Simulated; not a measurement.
in.yaml

```yaml
crystal:
  periodic: [false, false, false]
  atoms:
    - {symbol: B, position_ang: [0.000000, -0.081894, 0.000000]}
    - {symbol: H, position_ang: [0.000000, 0.439190, -1.091073]}
    - {symbol: H, position_ang: [0.000000, 0.439190, 1.091073]}
basis:
  gaussian: {orbitals: pcseg-2}
magnetization: {spin_polarized: false, initial_magnetization: 1}
hamiltonian: {xc: {name: PBE0}, pseudopotentials: {relativity: none}}
correlation: {method: ccsd, electrons: all, diis_vectors: 2}
```

```sh
$ dft run in.yaml --threads 1 --pin off --events-out ev --progress --plain --max-ram 2393MiB
```

Log:

```
329 factors; integrals over basis functions are off by at most 1.3e-3 eV
mean field evaluation 1: about -704.2152 eV, gradient 9.9e0 eV
mean field evaluation 2: about -704.2078 eV, gradient 9.9e0 eV
mean field evaluation 4: about -704.6012 eV, gradient 8.2e-1 eV
mean field evaluation 8: about -704.6040 eV, gradient 2.1e-3 eV
mean field evaluation 16: about -704.5022 eV, gradient 1.6e0 eV
mean field -704.60400549 eV, -25.8937196040 hartree, gradient 2.1e-6 eV, S^2 0.750000; 2 other end points of the search recorded, 0 dependent functions left out
mean field evaluation 32: about -700.1619 eV, gradient 3.9e0 eV
reference -700.79155655 eV, -25.7536146896 hartree; 4, 3 occupied and 54, 55 virtual orbitals, 329 factors
second order -2.39637004 eV of doubles, -0.09315986 eV of singles
cycle   1  -2.82217733 eV  change   -3.3e-1 eV  update   3.9e-2
cycle   2  -2.94089354 eV  change   -1.2e-1 eV  update   1.3e-2
cycle   3  -2.94658764 eV  change   -5.7e-3 eV  update   3.3e-3
cycle   4  -2.94683991 eV  change   -2.5e-4 eV  update   1.1e-3
cycle   5  -2.94665113 eV  change    1.9e-4 eV  update   4.0e-4
cycle   6  -2.94676430 eV  change   -1.1e-4 eV  update   1.1e-4
cycle   7  -2.94676461 eV  change   -3.1e-7 eV  update   3.7e-5
cycle   8  -2.94676590 eV  change   -1.3e-6 eV  update   1.5e-5
cycle   9  -2.94676119 eV  change    4.7e-6 eV  update   7.1e-6
Total energy: -703.73831773 eV, -25.8619061658 hartree
```

Ran on 1 thread of Intel Xeon, shared host: 1.3 s wall, 0.16 GiB peak host memory.
